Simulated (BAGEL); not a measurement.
**B3LYP/def2-SVP (density fitting with qzvpp-jkfit) run of [CH6N3]+ (guanidine, conjugate monoacid)**

What is the energy change on altering one bond length of [CH6N3]+ (guanidine, conjugate monoacid) at B3LYP/def2-SVP (density fitting with qzvpp-jkfit)? 

Program for the calculation: BAGEL 1.2.2.

1 further run of the same task is left out (set aside as unsound or not needed). Runs told in other sessions of the task aren't counted.

### Step 1. Starting point

[CH6N3]+: 10 atoms, total charge +1, spin state singlet. SMILES: `NC(N)=[NH2+]`. Geometry: relaxed at PBE0-D4/def2-TZVP. This is one conformer, not always the lowest.

Bond lengths: N1–C2 1.326 Å, C2–N3 1.326 Å, C2–N4 1.326 Å, N1–H5 1.006 Å, N1–H6 1.006 Å, N3–H7 1.006 Å, N3–H8 1.006 Å, N4–H9 1.006 Å, N4–H10 1.006 Å. Some angles: N1–C2–N3 120.0°, N1–C2–N4 120.0°, N3–C2–N4 120.0°, C2–N1–H5 121.3°, C2–N1–H6 121.3°, C2–N3–H7 121.3°, C2–N3–H8 121.3°, C2–N4–H9 121.3°, C2–N4–H10 121.3°, H5–N1–H6 117.4°.

### Step 2. A single-point energy at B3LYP/def2-SVP (density fitting with qzvpp-jkfit)

File input.json:

```json
{ "bagel": [

{
  "title": "molecule",
  "basis": "svp",
  "df_basis": "qzvpp-jkfit",
  "angstrom": true,
  "geometry": [
    { "atom": "N", "xyz": [      -1.113600,       0.512200,      -0.506900 ] },
    { "atom": "C", "xyz": [       0.000000,       0.000000,       0.000000 ] },
    { "atom": "N", "xyz": [       0.511300,      -1.112000,      -0.511300 ] },
    { "atom": "N", "xyz": [       0.602500,       0.600000,       1.018100 ] },
    { "atom": "H", "xyz": [      -1.667900,       0.001700,      -1.172900 ] },
    { "atom": "H", "xyz": [      -1.437300,       1.426200,      -0.240300 ] },
    { "atom": "H", "xyz": [       1.262100,      -1.600600,      -0.054200 ] },
    { "atom": "H", "xyz": [       0.163400,      -1.500200,      -1.371300 ] },
    { "atom": "H", "xyz": [       1.520100,       0.321200,       1.320500 ] },
    { "atom": "H", "xyz": [       0.159600,       1.351600,       1.518300 ] }
  ]
},

{
  "title": "ks",
  "xc_func": "b3lyp",
  "charge": 1
},

{
  "title": "print",
  "file": "orbitals.molden",
  "orbitals": true
}

]}
```

On the command line:

```bash
$ BAGEL_NUM_THREADS=1 BAGEL input.json > input.out
```

Output:

```text
* using 1 threads per process

  ===============================================================
  ===============================================================

  *** Geometry ***

  { "atom" : "N", "xyz" : [     -2.104399,      0.967918,     -0.957902 ] },
  { "atom" : "C", "xyz" : [      0.000000,      0.000000,      0.000000 ] },
  { "atom" : "N", "xyz" : [      0.966217,     -2.101375,     -0.966217 ] },
  { "atom" : "N", "xyz" : [      1.138560,      1.133836,      1.923930 ] },
  { "atom" : "H", "xyz" : [     -3.151874,      0.003213,     -2.216460 ] },
  { "atom" : "H", "xyz" : [     -2.716103,      2.695127,     -0.454101 ] },
  { "atom" : "H", "xyz" : [      2.385023,     -3.024696,     -0.102423 ] },
  { "atom" : "H", "xyz" : [      0.308781,     -2.834967,     -2.591381 ] },
  { "atom" : "H", "xyz" : [      2.872573,      0.606980,      2.495383 ] },
  { "atom" : "H", "xyz" : [      0.301600,      2.554154,      2.869171 ] },

  Number of auxiliary basis functions:      414

  Since a DF basis is specified, we compute 2- and 3-index integrals:
    o Being stored without compression. Storage requirement is 0.024 GB

  Number of basis functions:       86
  Number of electrons      :       33

    * METHOD: MOLECULE                             0.12

  *** Kohn-Sham DFT ***

    * Removing 18672 points whose weight is below 1.00e-10
    * Grid points: 130388

  === Nuclear Repulsion ===
   134.1417001918

       - DIIS with orbital gradients will be used.

  === KS iteration (b3lyp / svp) ===
      0       -176.26072471          0.15101491           0.35
      1       -175.54484730          0.14596644           0.32
      2       -180.52060087          0.19065601           0.32
      3       -202.26401219          0.07973662           0.32
      4       -203.98585401          0.06338644           0.32
      5       -205.15934279          0.03559950           0.32
      6       -205.56796062          0.01119922           0.33
      7       -205.61714921          0.00364504           0.33
      8       -205.62277248          0.00057510           0.33
      9       -205.62290228          0.00013429           0.33
     10       -205.62290997          0.00000992           0.33
     11       -205.62291000          0.00000382           0.32
     12       -205.62291000          0.00000078           0.32
     13       -205.62291000          0.00000051           0.32
     14       -205.62291001          0.00000023           0.32
     15       -205.62291001          0.00000010           0.32
     16       -205.62291001          0.00000001           0.32
     17       -205.62291001          0.00000000           0.35
    * SCF iteration converged.

    * Permanent dipole moment:
           (    0.000363,     0.000323,    -0.000088) a.u.

    * METHOD: KS                                   6.50

    * METHOD: PRINT                                0.01

  ===============================================================
```

It took 6.9 s on 1 thread of Intel Xeon 6975P-C (Granite Rapids), shared host; peak memory 0.49 GiB.

### Step 3. The distorted shape

File dft.json:

```json
{ "bagel" : [

{
  "title" : "molecule",
  "basis" : "svp",
  "df_basis" : "qzvpp-jkfit",
  "angstrom" : true,
  "geometry" : [
    { "atom" : "N", "xyz" : [   -0.892160,    0.136418,   -0.756988 ] },
    { "atom" : "C", "xyz" : [    0.221440,   -0.375782,   -0.250088 ] },
    { "atom" : "N", "xyz" : [    0.732740,   -1.487782,   -0.761388 ] },
    { "atom" : "N", "xyz" : [    0.823940,    0.224218,    0.768012 ] },
    { "atom" : "H", "xyz" : [   -1.446460,   -0.374082,   -1.422988 ] },
    { "atom" : "H", "xyz" : [   -1.215860,    1.050418,   -0.490388 ] },
    { "atom" : "H", "xyz" : [    1.483540,   -1.976382,   -0.304288 ] },
    { "atom" : "H", "xyz" : [    0.384840,   -1.875982,   -1.621388 ] },
    { "atom" : "H", "xyz" : [    1.741540,   -0.054582,    1.070412 ] },
    { "atom" : "H", "xyz" : [    0.159600,    1.351600,    1.518300 ] }
  ]
},
{
  "title" : "ks",
  "xc_func" : "b3lyp",
  "charge" : 1
},
{
  "title" : "print",
  "file" : "orbitals.molden",
  "orbitals" : true
}

]}
```

On the command line:

```bash
$ BAGEL_NUM_THREADS=1 BAGEL dft.json > dft.out
```

Output:

```text
* using 1 threads per process

  ===============================================================
  ===============================================================

  *** Geometry ***

  { "atom" : "N", "xyz" : [     -1.685938,      0.257793,     -1.430500 ] },
  { "atom" : "C", "xyz" : [      0.418461,     -0.710125,     -0.472598 ] },
  { "atom" : "N", "xyz" : [      1.384678,     -2.811501,     -1.438815 ] },
  { "atom" : "N", "xyz" : [      1.557021,      0.423711,      1.451332 ] },
  { "atom" : "H", "xyz" : [     -2.733413,     -0.706913,     -2.689058 ] },
  { "atom" : "H", "xyz" : [     -2.297642,      1.985002,     -0.926699 ] },
  { "atom" : "H", "xyz" : [      2.803484,     -3.734821,     -0.575021 ] },
  { "atom" : "H", "xyz" : [      0.727242,     -3.545092,     -3.063979 ] },
  { "atom" : "H", "xyz" : [      3.291034,     -0.103145,      2.022786 ] },
  { "atom" : "H", "xyz" : [      0.301600,      2.554154,      2.869171 ] },

  Number of auxiliary basis functions:      414

  Since a DF basis is specified, we compute 2- and 3-index integrals:
    o Being stored without compression. Storage requirement is 0.024 GB

  Number of basis functions:       86
  Number of electrons      :       33

    * METHOD: MOLECULE                             0.13

  *** Kohn-Sham DFT ***

    * Removing 18075 points whose weight is below 1.00e-10
    * Grid points: 130985

  === Nuclear Repulsion ===
   132.2489782320

       - DIIS with orbital gradients will be used.

  === KS iteration (b3lyp / svp) ===
      0       -175.50343987          0.14930543           0.33
      1       -174.64616153          0.15383865           0.31
      2       -175.13459859          0.16376041           0.31
      3       -201.02815633          0.08240710           0.31
      4       -204.21876531          0.05178137           0.32
      5       -205.21079958          0.02727324           0.31
      6       -205.21276236          0.02688398           0.31
      7       -205.41302529          0.01667909           0.31
      8       -205.52836002          0.00470425           0.32
      9       -205.53728698          0.00102423           0.32
     10       -205.53765300          0.00039418           0.32
     11       -205.53770012          0.00020096           0.32
     12       -205.53771749          0.00002062           0.32
     13       -205.53771762          0.00001244           0.32
     14       -205.53771767          0.00000548           0.32
     15       -205.53771768          0.00000231           0.32
     16       -205.53771769          0.00000068           0.32
     17       -205.53771769          0.00000032           0.32
     18       -205.53771769          0.00000009           0.32
     19       -205.53771769          0.00000006           0.32
     20       -205.53771769          0.00000001           0.32
     21       -205.53771769          0.00000000           0.33
    * SCF iteration converged.

    * Permanent dipole moment:
           (    0.084648,    -0.223243,    -0.191242) a.u.

    * METHOD: KS                                   7.62

    * METHOD: PRINT                                0.01

  ===============================================================
```

It took 8.1 s on 1 thread of Intel Xeon 6975P-C (Granite Rapids), shared host; peak memory 0.49 GiB.

### Step 4. What came out

At B3LYP/def2-SVP (density fitting with qzvpp-jkfit):

```
                                                          quantity          value
                                         first shape: total energy  -205.62291 Eh
                                          first shape: HOMO energy      -13.28 eV
                                          first shape: LUMO energy       -4.62 eV
                                        first shape: HOMO–LUMO gap        8.66 eV
                                     distorted shape: total energy  -205.53772 Eh
                                      distorted shape: HOMO energy      -12.90 eV
                                      distorted shape: LUMO energy       -7.12 eV
                                    distorted shape: HOMO–LUMO gap        5.78 eV
energy change with the N4–H10 bond stretched from 1.006 to 1.508 Å       2.318 eV
```

With the N4–H10 bond stretched from 1.006 to 1.508 Å the energy rises by 2.32 eV (53 kcal/mol). The first shape isn't relaxed at this level, so the change isn't measured from a minimum.
